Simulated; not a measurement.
Input (B3LYP-D3(BJ)/def2-TZVP) for the ethylene radical anion. The free anion is only a short-lived resonance; here the basis, which has no diffuse functions, keeps the extra electron on the molecule:

Input:
```yaml
crystal:
  periodic: [false, false, false]
  atoms:
    - {symbol: C, position_ang: [-0.69440701, -0.06988171, 0.21735460]}
    - {symbol: C, position_ang: [0.68587051, 0.08545819, -0.21933276]}
    - {symbol: H, position_ang: [-1.31792148, 0.83364496, 0.08555336]}
    - {symbol: H, position_ang: [-1.21084895, -0.94903541, -0.21001922]}
    - {symbol: H, position_ang: [1.30982786, -0.81780073, -0.08796189]}
    - {symbol: H, position_ang: [1.20246620, 0.96507776, 0.20740659]}
basis:
  gaussian:
    orbitals: def2-TZVP
hamiltonian:
  xc: b3lyp
  dispersion: d3bj
total_charge: -1
magnetization: {spin_polarized: true, initial_magnetization: 1}
relax: {f_tol: 0.002, max_steps: 150}
```

End of the output:

```
mean field: 0.22 GiB planned
mean field evaluation 32: about -2137.4781 eV, gradient 2.5e-1 eV
mean field -2137.47830246 eV, -78.5508787807 hartree, gradient 1.8e-5 eV, S^2 0.754463; 0 other end points of the search recorded, 0 dependent functions left out
the calculation of the forces begins
reference -2137.47850174 eV, -78.5508861041 hartree; 9, 8 occupied and 77, 78 virtual orbitals, 536 factors
relax step   4: F+E_penalty+E_count = -2137.58480885 eV  Δ(F+E_penalty+E_count) = -7.313e-4 eV  max|allowed force component| = 9.014e-3 eV/Å  Δτ_max = 0.0040 Å  (32 SCF iters, accepted)
these checks for a lower state are left out or cut short: starts, cluster_reference, orbital_swaps, neighbouring_geometries, increment
integrals: 0.01 GiB planned
536 factors; their error is unknown
mean field: 0.22 GiB planned
mean field -2137.47832422 eV, -78.5508795803 hartree, gradient 1.6e-5 eV, S^2 0.754465; 0 other end points of the search recorded, 0 dependent functions left out
the calculation of the forces begins
reference -2137.47852351 eV, -78.5508869040 hartree; 9, 8 occupied and 77, 78 virtual orbitals, 536 factors
relax step   5: F+E_penalty+E_count = -2137.58482386 eV  Δ(F+E_penalty+E_count) = -1.501e-5 eV  max|allowed force component| = 2.892e-3 eV/Å  Δτ_max = 0.0008 Å  (30 SCF iters, accepted)
these checks for a lower state are left out or cut short: starts, cluster_reference, orbital_swaps, neighbouring_geometries, increment
integrals: 0.01 GiB planned
536 factors; their error is unknown
mean field: 0.22 GiB planned
mean field -2137.47832847 eV, -78.5508797365 hartree, gradient 5.9e-5 eV, S^2 0.754465; 0 other end points of the search recorded, 0 dependent functions left out
the calculation of the forces begins
reference -2137.47852778 eV, -78.5508870610 hartree; 9, 8 occupied and 77, 78 virtual orbitals, 536 factors
relax step   6: F+E_penalty+E_count = -2137.58482399 eV  Δ(F+E_penalty+E_count) = -1.224e-7 eV  max|allowed force component| = 2.704e-3 eV/Å  Δτ_max = 0.0004 Å  (20 SCF iters, accepted)
these checks for a lower state are left out or cut short: starts, cluster_reference, orbital_swaps, neighbouring_geometries, increment
integrals: 0.01 GiB planned
536 factors; their error is unknown
mean field: 0.22 GiB planned
mean field -2137.47832647 eV, -78.5508796628 hartree, gradient 3.6e-5 eV, S^2 0.754465; 0 other end points of the search recorded, 0 dependent functions left out
the calculation of the forces begins
reference -2137.47852576 eV, -78.5508869866 hartree; 9, 8 occupied and 77, 78 virtual orbitals, 536 factors
relax step   7: F+E_penalty+E_count = -2137.58482448 eV  Δ(F+E_penalty+E_count) = -4.947e-7 eV  max|allowed force component| = 4.206e-5 eV/Å  Δτ_max = 0.0002 Å  (20 SCF iters, accepted)
integrals: 0.01 GiB planned
536 factors; their error is unknown
mean field: 0.22 GiB planned
mean field evaluation 64: about -2137.4783 eV, gradient 3.9e-4 eV
mean field -2137.47832647 eV, -78.5508796628 hartree, gradient 3.6e-5 eV, S^2 0.754465; 1 other end points of the search recorded, 0 dependent functions left out
the calculation of the forces begins
reference -2137.47852576 eV, -78.5508869866 hartree; 9, 8 occupied and 77, 78 virtual orbitals, 536 factors
Total energy: -2137.58502377 eV, -78.5548007165 hartree
Atom 0 at    -0.702860    -0.061708     0.165409 Å, force    -0.000003     0.000009    -0.000003 eV/Å
Atom 1 at     0.694521     0.077528    -0.167740 Å, force     0.000009     0.000003    -0.000003 eV/Å
Atom 2 at    -1.330455     0.833241     0.100424 Å, force    -0.000001     0.000014     0.000005 eV/Å
Atom 3 at    -1.222933    -0.955003    -0.195950 Å, force     0.000001    -0.000020    -0.000002 eV/Å
Atom 4 at     1.322119    -0.817418    -0.102757 Å, force     0.000001    -0.000042    -0.000005 eV/Å
Atom 5 at     1.214595     0.970823     0.193616 Å, force    -0.000007     0.000037     0.000008 eV/Å
Dipole moment:     0.000001     0.000000    -0.000001 e Å
```
